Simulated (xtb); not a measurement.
H$_{3}$N, charge +2, triplet, at a GFN2-xTB geometry of the parent state (a state made from the parent by changing its charge; the spin is typed, not shown lowest).

Here is a job for xtb.
```
$ xtb mol.xyz --gfn 0 --chrg 2 --uhf 2 --json

# file mol.xyz
4

N      0.00000000    -0.00000000     0.00000000
H      0.01502573     1.02772160    -0.01944823
H      0.88265094    -0.52673581     0.01709961
H     -0.89767667    -0.50098579     0.00234863
```

### Question
What is the computed total energy (GFN0-xTB in xtb)?

### Answer
-0.2163 Eh

### Question
Estimate the partial charges in atom order that GFN0-xTB returns for this input.

### Answer
N1 -0.74, H2 0.91, H3 0.91, H4 0.91
